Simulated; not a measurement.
System: NH, net charge 0, singlet state. SMILES: [NH]
Geometry: optimised at B3LYP-D3(BJ)/def2-TZVP.

Quantity: vertical triplet-singlet gap (E(triplet) - E(singlet); each state is the SCF solution reached for its spin; for the singlet the Hartree-Fock reference is unstable and T1 is 0.007), in kcal/mol. The singlet is run as one restricted closed-shell determinant (π²), whereas the lowest singlet of NH, a¹Δ, needs two determinants of equal weight; despite the small T1, these single-reference levels place it too high above the triplet ground state. Conventions: valence correlation only, UHF/UKS for unpaired electrons, spin-orbit terms neglected. Non-relativistic. Basis-set limits of correlation are two-point, X^-3; Hartree-Fock from the larger set. The bracket is a focal-point correction in the basis named.

```
level                                                          program  vertical triplet-singlet gap (kcal/mol)
-------------------------------------------------------------  -------  ---------------------------------------
HF/aug-cc-pVDZ                                                 unnamed                                    -66.7
HF/aug-cc-pVTZ                                                 unnamed                                    -66.5
HF/def2-TZVPPD                                                 unnamed                                    -66.8
BHLYP/def2-TZVPD                                               unnamed                                    -52.8
MP2/aug-cc-pVDZ                                                unnamed                                    -55.4
MP2/aug-cc-pVTZ                                                unnamed                                    -52.8
MP2/def2-TZVPPD                                                unnamed                                    -53.5
MP2/CBS(aug-cc-pVTZ,aug-cc-pVQZ)                               unnamed                                    -51.1
MP2/CBS(def2-TZVPPD,def2-QZVPPD)                               unnamed                                    -51.3
RI-MP2/aug-cc-pVQZ                                             unnamed                                    -51.8
RI-MP2/def2-TZVPPD                                             unnamed                                    -53.5
RI-MP2/def2-QZVPPD                                             unnamed                                    -52.1
SCS-MP2/def2-SVPD                                              unnamed                                    -52.4
SCS-MP2/def2-TZVPPD                                            unnamed                                    -48.1
CCSD/def2-SVPD                                                 unnamed                                    -49.7
CCSD/def2-QZVPPD                                               unnamed                                    -46.5
CCSD(T)/def2-SVPD                                              unnamed                                    -46.5
CCSD(T)/def2-TZVPPD                                            unnamed                                    -44.3
CCSD(T)/aug-cc-pVQZ                                            unnamed                                    -43.2
RI-MP2/CBS(def2-TZVPPD,def2-QZVPPD)+[CCSD(T)-MP2]/def2-TZVPPD  unnamed                                    -42.1
CCSD(T)/CBS(aug-cc-pVTZ,aug-cc-pVQZ)                           unnamed                                    -42.8
```
